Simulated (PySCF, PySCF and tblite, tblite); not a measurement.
# C₄H₈FN: a scan of pyramidal angle, part 2 of 4

PySCF and tblite. Atoms count from 0. Earlier steps stand in the parts before.

### 8 Shieldings, coordinate held at -27.6: PBE0/pcSseg-1

What the job is given:

```
{"job": {"kind": "nmr", "xc": "PBE0", "basis": "pcSseg-1", "every": 1, "pop": false}, "charge": 0, "multiplicity": 1}
F      0.697377    -2.213985    -0.180588
C      0.219316    -1.074257     0.430059
C     -1.035511    -0.564438    -0.288919
C     -0.829275     0.948309    -0.343773
N      0.598861     1.047491    -0.521217
C      1.240804     0.071105     0.329107
H      0.026146    -1.362420     1.468973
H     -1.955665    -0.851791     0.214597
H     -1.033560    -0.975842    -1.297775
H     -1.190418     1.414427     0.591795
H     -1.345204     1.413576    -1.184497
H      0.994926     1.975636    -0.509179
H      2.166285    -0.280925    -0.132946
H      1.473968     0.451461     1.337400
```

The program printed:

```text
coarse grid: 11456 points
cycle   1  E = -311.3451685512  dE =  7.503e-01  |g| = 5.273e-01  |ddm| = 3.221e+00
cycle   2  E = -311.3171128538  dE =  2.806e-02  |g| = 6.999e-01  |ddm| = 8.991e-01
cycle   3  E = -311.3975885599  dE = -8.048e-02  |g| = 5.373e-02  |ddm| = 5.042e-01
cycle   4  E = -311.3979884094  dE = -3.998e-04  |g| = 2.802e-02  |ddm| = 5.227e-02
cycle   5  E = -311.3981585640  dE = -1.702e-04  |g| = 4.824e-03  |ddm| = 2.376e-02
cycle   6  E = -311.3981629429  dE = -4.379e-06  |g| = 1.700e-03  |ddm| = 4.923e-03
final grid: 110408 points
cycle   7  E = -311.4393248782  dE = -3.176e-05  |g| = 9.238e-03  |ddm| = 2.637e-02
cycle   8  E = -311.4393095128  dE =  1.537e-05  |g| = 1.287e-02  |ddm| = 1.767e-02
cycle   9  E = -311.4393445501  dE = -3.504e-05  |g| = 9.247e-04  |ddm| = 9.813e-03
cycle  10  E = -311.4393446878  dE = -1.378e-07  |g| = 2.588e-04  |ddm| = 7.790e-04
cycle  11  E = -311.4393446979  dE = -1.000e-08  |g| = 4.279e-05  |ddm| = 1.796e-04
cycle  12  E = -311.4393446981  dE = -2.715e-10  |g| = 2.080e-05  |ddm| = 4.680e-05
converged SCF energy = -311.4393446981

GIAO shielding tensors (ppm)
atom      isotropic    diamagn.    paramagn.     s11        s22        s33       span
  0 F      369.176     471.417    -102.241    346.513    372.220    388.796     42.284
  1 C       89.828     243.412    -153.583     49.194     81.031    139.259     90.065
  2 C      149.355     247.415     -98.060    125.637    154.264    168.165     42.528
  3 C      136.997     245.740    -108.743    108.660    130.379    171.950     63.290
  4 N      221.145     320.452     -99.307    156.915    214.579    291.941    135.026
  5 C      130.637     244.741    -114.104    107.916    128.601    155.394     47.478
  6 H       26.388      29.405      -3.016     23.373     26.377     29.414      6.041
  7 H       29.568      29.377       0.191     25.853     27.407     35.443      9.590
  8 H       29.511      29.471       0.041     25.518     27.827     35.189      9.671
  9 H       28.845      29.822      -0.977     23.588     27.272     35.676     12.089
 10 H       28.308      28.850      -0.542     24.093     25.874     34.957     10.865
 11 H       31.502      32.052      -0.551     21.985     29.559     42.962     20.978
 12 H       28.148      28.456      -0.309     24.453     26.085     33.906      9.453
 13 H       28.399      29.317      -0.918     23.298     27.437     34.462     11.164
```

Run time: 6.5 s. Hardware: 1 thread of AMD EPYC 9B45, shared host; peak memory 0.78 GiB.

This run: HOMO -6.28 eV, LUMO 1.25 eV; dipole 2.45 D.

### 9 Shieldings, coordinate held at 28.5: PBE0/pcSseg-1

What the job is given:

```
{"job": {"kind": "nmr", "xc": "PBE0", "basis": "pcSseg-1", "every": 1, "pop": false}, "charge": 0, "multiplicity": 1}
F      0.839323    -1.963538    -0.567200
C      0.273094    -1.085723     0.340896
C     -1.044770    -0.528571    -0.214198
C     -0.809721     1.000481    -0.289466
N      0.620292     1.176801    -0.328587
C      1.185095     0.152589     0.510417
H      0.155017    -1.658111     1.265273
H     -1.893049    -0.784024     0.416100
H     -1.207976    -0.945168    -1.208183
H     -1.186276     1.475035     0.623838
H     -1.293824     1.460611    -1.148899
H      1.040149     1.302484    -1.236049
H      2.217759    -0.072804     0.250016
H      1.138656     0.486062     1.552966
```

The program printed:

```text
coarse grid: 11456 points
cycle   1  E = -311.3445618470  dE =  7.322e-01  |g| = 5.265e-01  |ddm| = 3.214e+00
cycle   2  E = -311.3162907272  dE =  2.827e-02  |g| = 7.013e-01  |ddm| = 8.871e-01
cycle   3  E = -311.3963815440  dE = -8.009e-02  |g| = 5.813e-02  |ddm| = 5.004e-01
cycle   4  E = -311.3969023907  dE = -5.208e-04  |g| = 2.777e-02  |ddm| = 5.717e-02
cycle   5  E = -311.3970715517  dE = -1.692e-04  |g| = 5.162e-03  |ddm| = 2.402e-02
cycle   6  E = -311.3970768315  dE = -5.280e-06  |g| = 1.323e-03  |ddm| = 5.490e-03
final grid: 110408 points
cycle   7  E = -311.4387074411  dE = -3.512e-05  |g| = 9.178e-03  |ddm| = 2.535e-02
cycle   8  E = -311.4386937639  dE =  1.368e-05  |g| = 1.256e-02  |ddm| = 1.761e-02
cycle   9  E = -311.4387267173  dE = -3.295e-05  |g| = 9.299e-04  |ddm| = 9.647e-03
cycle  10  E = -311.4387268571  dE = -1.398e-07  |g| = 2.671e-04  |ddm| = 7.969e-04
cycle  11  E = -311.4387268680  dE = -1.089e-08  |g| = 4.271e-05  |ddm| = 1.823e-04
cycle  12  E = -311.4387268683  dE = -2.872e-10  |g| = 2.066e-05  |ddm| = 4.778e-05
converged SCF energy = -311.4387268683

GIAO shielding tensors (ppm)
atom      isotropic    diamagn.    paramagn.     s11        s22        s33       span
  0 F      364.523     473.547    -109.024    311.439    368.446    413.682    102.243
  1 C       85.735     244.085    -158.350     47.801     79.533    129.872     82.071
  2 C      147.394     249.258    -101.864    120.296    153.331    168.555     48.259
  3 C      136.527     244.807    -108.280     94.535    142.314    172.731     78.196
  4 N      225.400     321.195     -95.795    168.755    246.738    260.707     91.952
  5 C      127.229     245.271    -118.042     97.197    131.996    152.494     55.297
  6 H       26.441      29.800      -3.359     23.425     26.318     29.581      6.155
  7 H       29.644      29.961      -0.317     25.359     27.733     35.841     10.482
  8 H       29.842      30.094      -0.252     25.461     28.455     35.611     10.151
  9 H       28.930      29.250      -0.320     22.460     27.911     36.418     13.957
 10 H       28.262      29.102      -0.840     23.662     26.539     34.585     10.923
 11 H       30.318      33.173      -2.855     22.268     27.569     41.117     18.849
 12 H       28.210      28.999      -0.789     24.275     26.568     33.788      9.513
 13 H       28.843      29.284      -0.442     22.844     27.881     35.804     12.961
```

It took 6.5 s on 1 thread of AMD EPYC 9B45, shared host; peak memory 0.78 GiB.

Key values: HOMO -6.30 eV, LUMO 1.34 eV; dipole 1.03 D.

### 10 Shieldings, coordinate held at -37.1: PBE0/pcSseg-1

What the job is given:

```
{"job": {"kind": "nmr", "xc": "PBE0", "basis": "pcSseg-1", "every": 1, "pop": false}, "charge": 0, "multiplicity": 1}
F      0.714007    -2.187904    -0.266595
C      0.227357    -1.088184     0.406811
C     -1.046687    -0.563917    -0.266733
C     -0.801118     0.940676    -0.369592
N      0.631239     1.007825    -0.624733
C      1.219502     0.081839     0.336191
H      0.066028    -1.427917     1.435433
H     -1.948582    -0.810508     0.288029
H     -1.105711    -1.000971    -1.262757
H     -1.091664     1.436068     0.572089
H     -1.348537     1.401675    -1.192314
H      0.976302     1.947565    -0.454098
H      2.195151    -0.255476    -0.018066
H      1.335191     0.519909     1.339040
```

The program printed:

```text
coarse grid: 11456 points
cycle   1  E = -311.3453940998  dE =  7.321e-01  |g| = 5.270e-01  |ddm| = 3.214e+00
cycle   2  E = -311.3177889325  dE =  2.761e-02  |g| = 6.993e-01  |ddm| = 9.070e-01
cycle   3  E = -311.3979014932  dE = -8.011e-02  |g| = 5.687e-02  |ddm| = 5.052e-01
cycle   4  E = -311.3983613019  dE = -4.598e-04  |g| = 2.796e-02  |ddm| = 5.313e-02
cycle   5  E = -311.3985308696  dE = -1.696e-04  |g| = 5.001e-03  |ddm| = 2.370e-02
cycle   6  E = -311.3985358704  dE = -5.001e-06  |g| = 1.402e-03  |ddm| = 4.909e-03
final grid: 110408 points
cycle   7  E = -311.4398447626  dE = -3.466e-05  |g| = 8.941e-03  |ddm| = 2.732e-02
cycle   8  E = -311.4398311523  dE =  1.361e-05  |g| = 1.227e-02  |ddm| = 1.694e-02
cycle   9  E = -311.4398635184  dE = -3.237e-05  |g| = 9.315e-04  |ddm| = 9.325e-03
cycle  10  E = -311.4398636539  dE = -1.355e-07  |g| = 2.728e-04  |ddm| = 7.739e-04
cycle  11  E = -311.4398636650  dE = -1.117e-08  |g| = 4.009e-05  |ddm| = 1.830e-04
cycle  12  E = -311.4398636653  dE = -2.582e-10  |g| = 1.828e-05  |ddm| = 4.598e-05
converged SCF energy = -311.4398636653

GIAO shielding tensors (ppm)
atom      isotropic    diamagn.    paramagn.     s11        s22        s33       span
  0 F      365.896     471.653    -105.757    331.580    370.046    396.060     64.480
  1 C       90.162     243.032    -152.870     51.248     81.642    137.596     86.348
  2 C      149.457     247.657     -98.200    124.892    153.758    169.719     44.827
  3 C      135.110     246.853    -111.743    106.086    127.663    171.580     65.494
  4 N      210.895     318.157    -107.263    160.506    196.753    275.425    114.918
  5 C      128.106     246.187    -118.082    105.607    126.028    152.682     47.075
  6 H       26.455      29.394      -2.940     23.276     26.504     29.585      6.309
  7 H       29.551      29.429       0.122     25.739     27.478     35.438      9.699
  8 H       29.533      29.387       0.146     25.404     27.860     35.334      9.930
  9 H       29.117      30.342      -1.224     23.845     27.780     35.727     11.882
 10 H       28.335      29.008      -0.673     24.083     25.916     35.007     10.924
 11 H       31.221      31.673      -0.452     22.228     29.242     42.192     19.965
 12 H       28.148      28.588      -0.440     24.565     26.084     33.794      9.229
 13 H       28.745      30.000      -1.256     23.511     27.938     34.785     11.275
```

Wall time 6.3 s (1 thread of AMD EPYC 9B45, shared host); peak memory 0.7 GiB.

In short: HOMO -6.68 eV, LUMO 1.13 eV; dipole 2.73 D.

### 11 Shieldings, coordinate held at -14.4: PBE0/pcSseg-1

What the job is given:

```
{"job": {"kind": "nmr", "xc": "PBE0", "basis": "pcSseg-1", "every": 1, "pop": false}, "charge": 0, "multiplicity": 1}
F      0.645261    -2.271486     0.072288
C      0.198736    -1.037415     0.488386
C     -0.999680    -0.573857    -0.342152
C     -0.866386     0.946695    -0.311410
N      0.556571     1.125667    -0.343955
C      1.271773     0.042286     0.273579
H     -0.057188    -1.155371     1.547220
H     -1.948324    -0.929190     0.053056
H     -0.871701    -0.944428    -1.359108
H     -1.339565     1.349681     0.605168
H     -1.334293     1.426991    -1.173877
H      0.968781     2.035416    -0.417490
H      2.051184    -0.343003    -0.396036
H      1.746927     0.316488     1.228116
```

The program printed:

```text
coarse grid: 11456 points
cycle   1  E = -311.3428700762  dE =  7.712e-01  |g| = 5.214e-01  |ddm| = 3.223e+00
cycle   2  E = -311.3165080651  dE =  2.636e-02  |g| = 6.866e-01  |ddm| = 8.791e-01
cycle   3  E = -311.3938819139  dE = -7.737e-02  |g| = 4.980e-02  |ddm| = 4.999e-01
cycle   4  E = -311.3942078396  dE = -3.259e-04  |g| = 2.822e-02  |ddm| = 5.096e-02
cycle   5  E = -311.3943801404  dE = -1.723e-04  |g| = 4.506e-03  |ddm| = 2.411e-02
cycle   6  E = -311.3943836183  dE = -3.478e-06  |g| = 1.935e-03  |ddm| = 4.910e-03
final grid: 110408 points
cycle   7  E = -311.4359346337  dE = -2.981e-05  |g| = 9.782e-03  |ddm| = 2.496e-02
cycle   8  E = -311.4359165437  dE =  1.809e-05  |g| = 1.386e-02  |ddm| = 1.881e-02
cycle   9  E = -311.4359560502  dE = -3.951e-05  |g| = 9.415e-04  |ddm| = 1.058e-02
cycle  10  E = -311.4359561983  dE = -1.480e-07  |g| = 2.519e-04  |ddm| = 8.380e-04
cycle  11  E = -311.4359562078  dE = -9.511e-09  |g| = 4.483e-05  |ddm| = 1.800e-04
cycle  12  E = -311.4359562081  dE = -2.917e-10  |g| = 2.213e-05  |ddm| = 4.426e-05
converged SCF energy = -311.4359562081

GIAO shielding tensors (ppm)
atom      isotropic    diamagn.    paramagn.     s11        s22        s33       span
  0 F      382.783     470.686     -87.903    367.791    377.136    403.422     35.631
  1 C       90.055     243.971    -153.916     46.345     80.197    143.623     97.278
  2 C      149.931     247.753     -97.822    127.950    155.511    166.332     38.382
  3 C      138.835     244.184    -105.349    112.405    131.524    172.576     60.171
  4 N      239.801     322.895     -83.094    154.548    244.335    320.520    165.972
  5 C      133.191     243.299    -110.108    108.687    130.833    160.053     51.365
  6 H       26.276      29.549      -3.272     23.432     26.261     29.136      5.703
  7 H       29.641      29.427       0.214     26.142     27.199     35.583      9.441
  8 H       29.500      29.752      -0.251     25.914     27.714     34.873      8.959
  9 H       28.424      29.356      -0.932     23.234     26.525     35.513     12.279
 10 H       28.243      28.607      -0.364     24.013     25.974     34.742     10.729
 11 H       31.958      32.571      -0.613     21.728     30.061     44.086     22.358
 12 H       28.161      28.546      -0.385     23.930     26.350     34.203     10.273
 13 H       28.006      28.633      -0.626     23.520     26.738     33.760     10.240
```

Wall time 6.3 s (1 thread of AMD EPYC 9B45, shared host); peak memory 0.78 GiB.

Key values: HOMO -5.92 eV, LUMO 1.32 eV; dipole 2.14 D.

### 12 Shieldings, coordinate held at 14.6: PBE0/pcSseg-1

What the job is given:

```
{"job": {"kind": "nmr", "xc": "PBE0", "basis": "pcSseg-1", "every": 1, "pop": false}, "charge": 0, "multiplicity": 1}
F      0.803739    -2.011765    -0.529525
C      0.264542    -1.094568     0.355068
C     -1.053717    -0.540016    -0.201699
C     -0.820661     0.983634    -0.326638
N      0.603362     1.137952    -0.335044
C      1.201593     0.127100     0.481060
H      0.146129    -1.636419     1.297960
H     -1.895927    -0.773627     0.445084
H     -1.228829    -0.985710    -1.180437
H     -1.248603     1.493395     0.550168
H     -1.275470     1.401360    -1.224647
H      1.094744     1.591250    -1.076741
H      2.213164    -0.121814     0.160038
H      1.229160     0.444974     1.534543
```

The program printed:

```text
coarse grid: 11456 points
cycle   1  E = -311.3390493729  dE =  7.554e-01  |g| = 5.288e-01  |ddm| = 3.225e+00
cycle   2  E = -311.3082311411  dE =  3.082e-02  |g| = 7.117e-01  |ddm| = 8.838e-01
cycle   3  E = -311.3915014521  dE = -8.327e-02  |g| = 5.287e-02  |ddm| = 5.090e-01
cycle   4  E = -311.3919096970  dE = -4.082e-04  |g| = 2.836e-02  |ddm| = 5.412e-02
cycle   5  E = -311.3920868381  dE = -1.771e-04  |g| = 4.691e-03  |ddm| = 2.376e-02
cycle   6  E = -311.3920909015  dE = -4.063e-06  |g| = 1.587e-03  |ddm| = 5.337e-03
final grid: 110408 points
cycle   7  E = -311.4335454658  dE = -3.295e-05  |g| = 9.353e-03  |ddm| = 2.511e-02
cycle   8  E = -311.4335303062  dE =  1.516e-05  |g| = 1.297e-02  |ddm| = 1.819e-02
cycle   9  E = -311.4335653434  dE = -3.504e-05  |g| = 8.868e-04  |ddm| = 1.001e-02
cycle  10  E = -311.4335654737  dE = -1.303e-07  |g| = 2.602e-04  |ddm| = 7.679e-04
cycle  11  E = -311.4335654840  dE = -1.030e-08  |g| = 4.341e-05  |ddm| = 1.753e-04
cycle  12  E = -311.4335654842  dE = -2.814e-10  |g| = 2.178e-05  |ddm| = 4.650e-05
converged SCF energy = -311.4335654842

GIAO shielding tensors (ppm)
atom      isotropic    diamagn.    paramagn.     s11        s22        s33       span
  0 F      362.003     473.065    -111.062    310.606    369.810    405.593     94.987
  1 C       85.719     243.350    -157.631     48.434     79.104    129.619     81.185
  2 C      147.921     248.739    -100.817    121.321    153.429    169.015     47.694
  3 C      138.152     243.494    -105.342     99.038    141.722    173.696     74.657
  4 N      239.983     323.269     -83.286    158.970    276.292    284.688    125.718
  5 C      128.951     244.089    -115.138    102.493    130.768    153.592     51.100
  6 H       26.424      29.561      -3.137     23.376     26.357     29.539      6.163
  7 H       29.683      29.774      -0.091     25.461     27.738     35.850     10.389
  8 H       29.655      29.771      -0.116     25.301     28.315     35.349     10.048
  9 H       28.630      28.825      -0.195     21.969     27.600     36.321     14.351
 10 H       28.138      28.852      -0.713     23.823     26.264     34.328     10.505
 11 H       30.553      33.301      -2.748     21.712     27.520     42.428     20.716
 12 H       28.118      28.750      -0.633     24.439     26.273     33.641      9.202
 13 H       28.494      28.846      -0.352     22.286     27.600     35.597     13.310
```

Wall time 6.3 s (1 thread of AMD EPYC 9B45, shared host); peak memory 0.78 GiB.

This run: HOMO -5.95 eV, LUMO 1.36 eV; dipole 1.28 D.

(Part 2 of 4 ends here.)
